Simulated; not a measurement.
Results of PBEsol (PAW) for InAgO2 (R-3m, No. 166).

Numerical settings: plane-wave cutoff 520 eV, 12×12×12 k mesh, Fermi–Dirac smearing 0.01 eV, no spin polarisation, scalar-relativistic PAW data made under PBE.

Cell (measured lattice):

```cif
data_AgInO2
_chemical_formula_sum 'Ag1 O2 In1'
_space_group_name_H-M_alt 'P 1'
_space_group_IT_number 1
_cell_length_a 6.57087
_cell_length_b 6.57087
_cell_length_c 6.57087
_cell_angle_alpha 28.877
_cell_angle_beta 28.877
_cell_angle_gamma 28.877
loop_
_space_group_symop_operation_xyz
  'x, y, z'
loop_
_atom_site_label
_atom_site_type_symbol
_atom_site_fract_x
_atom_site_fract_y
_atom_site_fract_z
_atom_site_occupancy
Ag1 Ag 0.00000 0.00000 0.00000 1
O1 O 0.11000 0.11000 0.11000 1
O2 O 0.89000 0.89000 0.89000 1
In1 In 0.50000 0.50000 0.50000 1
```

Question: Estimate the band gap and smallest direct gap on the k points sampled that the calculation returns.

Answer: 
- band gap: 0.29 eV
- smallest direct gap on the k points sampled: 1.02 eV

Note: cell and atoms aren't relaxed at this level (largest force component 0.23 eV/Å).

Spin–orbit coupling is not included.

The computed numbers hold no vibrational or temperature effects.

It cost roughly 21 core-seconds of CPU time.
